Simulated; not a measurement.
Job for the program: R-PBE0/def2-TZVPPD on hydrogen isocyanide (SMILES [C-]#[NH+]) with ghost functions. Files ending in .json are basis or fitting sets from the Basis Set Exchange.

Input:
```yaml
crystal:
  periodic: [false, false, false]
  atoms:
    - {symbol: C, position_ang: [-0.16911623, 0.29580944, -1.61664731]}
    - {symbol: N, position_ang: [-0.15244065, 0.26138366, -0.45398306]}
    - {symbol: H, position_ang: [-0.13826659, 0.23092218, 0.54681809]}
basis:
  gaussian:
    orbitals: def2-TZVPPD.json
    ghost_atoms:
      - {symbol: O, position_ang: [-0.10188178, 0.16328500, 2.58551354]}
      - {symbol: C, position_ang: [-0.05654133, 0.10379773, 3.74515472]}
      - {symbol: O, position_ang: [-0.01176200, 0.04490156, 4.89811025]}
hamiltonian:
  xc: {name: PBE0}
scf: {lower_state_search: off}
```

The head of its log:

```
Functional definition: PBE0
[...]
these checks for a lower state are left out or cut short: stability, starts, cluster_reference, orbital_swaps, neighbouring_geometries, increment
integrals: 0.09 GiB planned
932 factors; their error is unknown
mean field: 0.82 GiB planned
mean field evaluation 1: about -2536.4072 eV, gradient 4.1e1 eV
mean field evaluation 2: about -2534.7053 eV, gradient 4.9e1 eV
```

Predict the final total energy.

-93.3243 hartree.
